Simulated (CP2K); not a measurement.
# CH3NO (formaldoxime): B3LYP/6-31G(d) (spherical functions)

Aim: the energy change on altering one bond length of CH3NO (formaldoxime) at B3LYP/6-31G* (spherical functions), from 2 runs. 

The calculation is run with CP2K 2026.2.

5 further runs of the same task are left out: 3 that didn't finish, 2 set aside as unsound or not needed.

### 1 Starting point

CH3NO: 6 atoms, total charge 0, spin state singlet. SMILES: `C=NO`. The coordinates come from a PBE0-D4/def2-TZVP relaxation. This is one conformer, not always the lowest.

Bond lengths: C1–N2 1.263 Å, N2–O3 1.378 Å, C1–H4 1.083 Å, C1–H5 1.089 Å, O3–H6 0.961 Å. Angles: C1–N2–O3 112.0°, N2–C1–H4 116.5°, N2–C1–H5 122.7°, N2–O3–H6 103.2°, H4–C1–H5 120.7°.

### 2 A single-point energy at B3LYP/6-31G(d) (spherical functions)

Input file molecule.xyz:

```xyz
6

C     -0.641460     0.275060    -0.529500
N     -0.060370    -0.588400     0.185960
O      1.092090    -0.094130     0.757850
H     -1.557810    -0.036720    -1.015390
H     -0.256650     1.285210    -0.662960
H      1.424190    -0.841030     1.264030
```

Input file mol.inp:

```
&GLOBAL
  PROJECT mol
  RUN_TYPE ENERGY
  PRINT_LEVEL MEDIUM
&END GLOBAL

&FORCE_EVAL
  METHOD Quickstep
  &DFT
    BASIS_SET_FILE_NAME ./6_31gs.basis
    POTENTIAL_FILE_NAME POTENTIAL
    CHARGE 0
    MULTIPLICITY 1
    &QS
      METHOD GAPW
      EPS_DEFAULT 1.0E-10
    &END QS
    &MGRID
      CUTOFF 280
      REL_CUTOFF 50
      NGRIDS 4
    &END MGRID
    &POISSON
      PERIODIC NONE
      POISSON_SOLVER MULTIPOLE
    &END POISSON
    ! SCF settings
    &SCF
      SCF_GUESS ATOMIC
      EPS_SCF 1.0E-07
      MAX_SCF 100
      ADDED_MOS 3
      &DIAGONALIZATION
        ALGORITHM STANDARD
      &END DIAGONALIZATION
      &MIXING
        METHOD DIRECT_P_MIXING
        ALPHA 0.4
      &END MIXING
    &END SCF
    ! functional
    &XC
      &XC_FUNCTIONAL
        &HYB_GGA_XC_B3LYP
        &END HYB_GGA_XC_B3LYP
      &END XC_FUNCTIONAL
      &HF
        FRACTION 0.2
        &SCREENING
          EPS_SCHWARZ 1.0E-10
          SCREEN_ON_INITIAL_P F
        &END SCREENING
        &INTERACTION_POTENTIAL
          POTENTIAL_TYPE COULOMB
        &END INTERACTION_POTENTIAL
        &MEMORY
          MAX_MEMORY 1050
        &END MEMORY
      &END HF
    &END XC
    ! extra output
    &PRINT
      &MOMENTS
        PERIODIC F
        REFERENCE COM
        MAX_MOMENT 1
      &END MOMENTS
      &MO ON
        ENERGIES T
        OCCUPATION_NUMBERS T
        NDIGITS 6
        &EACH
          QS_SCF 0
        &END EACH
        ADD_LAST NUMERIC
      &END MO
      &LOWDIN ON
      &END LOWDIN
      &HIRSHFELD OFF
      &END HIRSHFELD
    &END PRINT
  &END DFT
  &SUBSYS
    ! box in angstrom
    &CELL
      ABC [angstrom] 10 9.1 9.3
      PERIODIC NONE
    &END CELL
    &TOPOLOGY
      COORD_FILE_NAME molecule.xyz
      COORD_FILE_FORMAT XYZ
      &CENTER_COORDINATES
      &END CENTER_COORDINATES
    &END TOPOLOGY
    &KIND C
      BASIS_SET 6-31Gs
      POTENTIAL ALL
      LEBEDEV_GRID 194
      RADIAL_GRID 100
    &END KIND
    &KIND N
      BASIS_SET 6-31Gs
      POTENTIAL ALL
      LEBEDEV_GRID 194
      RADIAL_GRID 100
    &END KIND
    &KIND O
      BASIS_SET 6-31Gs
      POTENTIAL ALL
      LEBEDEV_GRID 194
      RADIAL_GRID 100
    &END KIND
    &KIND H
      BASIS_SET 6-31Gs
      POTENTIAL ALL
      LEBEDEV_GRID 194
      RADIAL_GRID 100
    &END KIND
  &END SUBSYS
&END FORCE_EVAL
```

On the command line:

```
$ OMP_NUM_THREADS=1 cp2k.psmp -i mol.inp > mol.out 2>&1
```

The log of the run, cut to the lines that bear on the results:

```text
CP2K| version string:                                       CP2K version 2026.2
[...]
 GLOBAL| Method name                                                        CP2K
[...]
 GLOBAL| Run type                                                         ENERGY
[...]
 DFT| Spin restricted Kohn-Sham (RKS) calculation                            RKS
 DFT| Multiplicity                                                             1
[...]
 DFT| Charge                                                                   0
[...]
 FUNCTIONAL| HYB_GGA_XC_B3LYP:
[...]
 QS| Method:                                                                GAPW
[...]
 QS| Density cutoff [a.u.]:                                                140.0
[...]
 QS| Relative density cutoff [a.u.]:                                        25.0
[...]
                             - Atoms:                                          6
[...]
                             - Spherical basis functions:                     48
[...]
 Number of electrons:                                                         24
[...]
     1 P_Mix/Diag. 0.40E+00    2.6     0.50586149      -170.3052477991 -1.70E+02
[...]
    17 DIIS/Diag.  0.32E-07    1.0     0.00000004      -169.8031295678 -1.71E-13
  *** SCF run converged in    17 steps ***
[...]
  Overlap energy of the core charge distribution:               0.00000443267075
  Self energy of the core charge distribution:               -154.05386546671252
  Core Hamiltonian energy:                                    -19.57873154976295
  Hartree energy:                                              50.78260361058141
  Exchange-correlation energy:                                 -7.39796574608757
  Hartree-Fock Exchange energy:                                -4.20492087726017
[...]
                     Mulliken Population Analysis
 #  Atom  Element  Kind  Atomic population                           Net charge
       1     C        1          6.156538                             -0.156538
       2     N        2          7.070616                             -0.070616
       3     O        3          8.514749                             -0.514749
       4     H        4          0.837163                              0.162837
       5     H        4          0.848468                              0.151532
       6     H        4          0.572466                              0.427534
 # Total charge                             24.000000                 -0.000000
[...]
  Dipole moment [Debye]
    X= -0.5599094E-02 Y=  0.1695353E-01 Z= -0.8452121E-02  Total=      0.0197537
 ENERGY| Total FORCE_EVAL ( QS ) energy [hartree]           -169.803129567799147
[...]
```

Wall time 21 s (1 thread of Arm Neoverse V1, shared host); peak memory 0.52 GiB.

### 3 The distorted shape at the same level

Input file calc.inp:

```
&GLOBAL
 PROJECT_NAME calc
 RUN_TYPE ENERGY
 PRINT_LEVEL MEDIUM
&END GLOBAL
&FORCE_EVAL
 METHOD Quickstep
 &DFT
  BASIS_SET_FILE_NAME ./6_31gs.basis
  POTENTIAL_FILE_NAME POTENTIAL
  # Quickstep
  &QS
   METHOD GAPW
   EPS_DEFAULT 1.0E-10
  &END QS
  # real-space grids
  &MGRID
   CUTOFF 280
   REL_CUTOFF 50
   NGRIDS 4
  &END MGRID
  # isolated system
  &POISSON
   PERIODIC NONE
   POISSON_SOLVER MULTIPOLE
  &END POISSON
  # SCF settings
  &SCF
   SCF_GUESS ATOMIC
   EPS_SCF 1.0E-07
   MAX_SCF 80
   ADDED_MOS 5
   &DIAGONALIZATION
    ALGORITHM STANDARD
   &END DIAGONALIZATION
   &MIXING
    METHOD DIRECT_P_MIXING
    ALPHA 0.4
   &END MIXING
  &END SCF
  &XC
   &XC_FUNCTIONAL
    &HYB_GGA_XC_B3LYP
    &END HYB_GGA_XC_B3LYP
   &END XC_FUNCTIONAL
   &HF
    FRACTION 0.2
    &SCREENING
     EPS_SCHWARZ 1.0E-10
    &END SCREENING
    &MEMORY
     MAX_MEMORY 1050
    &END MEMORY
   &END HF
  &END XC
  &PRINT
   &MOMENTS
    PERIODIC F
    REFERENCE COM
    MAX_MOMENT 1
   &END MOMENTS
   &MO ON
    ENERGIES T
    OCCUPATION_NUMBERS T
    NDIGITS 6
    &EACH
     QS_SCF 0
    &END EACH
    ADD_LAST NUMERIC
   &END MO
   &LOWDIN ON
   &END LOWDIN
   &HIRSHFELD OFF
   &END HIRSHFELD
  &END PRINT
 &END DFT
 # atoms, cell and kinds
 &SUBSYS
  &CELL
   ABC 10.4 9.1 9.5
   PERIODIC NONE
  &END CELL
  &COORD
   C     -0.183261     0.430958    -0.286543
   N      0.397829    -0.432502     0.428917
   O      1.550289     0.061768     1.000807
   H     -1.557810    -0.036720    -1.015390
   H      0.201549     1.441108    -0.420003
   H      1.882389    -0.685132     1.506987
  &END COORD
  &TOPOLOGY
   &CENTER_COORDINATES
   &END CENTER_COORDINATES
  &END TOPOLOGY
  &KIND C
   BASIS_SET 6-31Gs
   POTENTIAL ALL
   LEBEDEV_GRID 194
   RADIAL_GRID 100
  &END KIND
  &KIND N
   BASIS_SET 6-31Gs
   POTENTIAL ALL
   LEBEDEV_GRID 194
   RADIAL_GRID 100
  &END KIND
  &KIND O
   BASIS_SET 6-31Gs
   POTENTIAL ALL
   LEBEDEV_GRID 194
   RADIAL_GRID 100
  &END KIND
  &KIND H
   BASIS_SET 6-31Gs
   POTENTIAL ALL
   LEBEDEV_GRID 194
   RADIAL_GRID 100
  &END KIND
 &END SUBSYS
&END FORCE_EVAL
```

On the command line:

```
$ OMP_NUM_THREADS=1 cp2k.psmp calc.inp > calc.out
```

The log of the run, cut to the lines that bear on the results:

```text
CP2K| version string:                                       CP2K version 2026.2
[...]
 GLOBAL| Method name                                                        CP2K
[...]
 GLOBAL| Run type                                                         ENERGY
[...]
 DFT| Spin restricted Kohn-Sham (RKS) calculation                            RKS
 DFT| Multiplicity                                                             1
[...]
 DFT| Charge                                                                   0
[...]
 FUNCTIONAL| HYB_GGA_XC_B3LYP:
[...]
 QS| Method:                                                                GAPW
[...]
 QS| Density cutoff [a.u.]:                                                140.0
[...]
 QS| Relative density cutoff [a.u.]:                                        25.0
[...]
                             - Atoms:                                          6
[...]
                             - Spherical basis functions:                     48
[...]
 Number of electrons:                                                         24
[...]
     1 P_Mix/Diag. 0.40E+00    2.7     0.48905016      -170.1333791624 -1.70E+02
[...]
    16 DIIS/Diag.  0.16E-06    1.0     0.00000009      -169.7248497545  0.00E+00
  *** SCF run converged in    16 steps ***
[...]
  Overlap energy of the core charge distribution:               0.00000338278233
  Self energy of the core charge distribution:               -154.05386546671252
  Core Hamiltonian energy:                                    -19.89431355852365
  Hartree energy:                                              51.06848692877742
  Exchange-correlation energy:                                 -7.29443521309824
  Hartree-Fock Exchange energy:                                -4.17329747590234
[...]
  Dipole moment [Debye]
    X=  0.3573512E+00 Y=  0.8974261E-01 Z=  0.2044827E+00  Total=      0.4213867
 ENERGY| Total FORCE_EVAL ( QS ) energy [hartree]           -169.724849754451583
[...]
```

Run time: 20 s. Hardware: 1 thread of Arm Neoverse V1, shared host; peak memory 0.52 GiB.

### 4 Results

At B3LYP/6-31G* (spherical functions):

| quantity | value |
| --- | --- |
| first shape: total energy | -169.80313 Eh |
| first shape: dipole moment | 0.02 D |
| first shape: HOMO energy | -7.16 eV |
| first shape: LUMO energy | 0.08 eV |
| first shape: HOMO–LUMO gap | 7.24 eV |
| distorted shape: total energy | -169.72485 Eh |
| distorted shape: dipole moment | 0.42 D |
| distorted shape: HOMO energy | -7.32 eV |
| distorted shape: LUMO energy | -0.64 eV |
| distorted shape: HOMO–LUMO gap | 6.68 eV |
| energy change with the C1–H4 bond stretched from 1.083 to 1.625 Å | 2.130 eV |

**Reading.** With the C1–H4 bond stretched from 1.083 to 1.625 Å the energy rises by 2.13 eV (206 kJ/mol). The first shape isn't relaxed at this level, so the change isn't measured from a minimum.
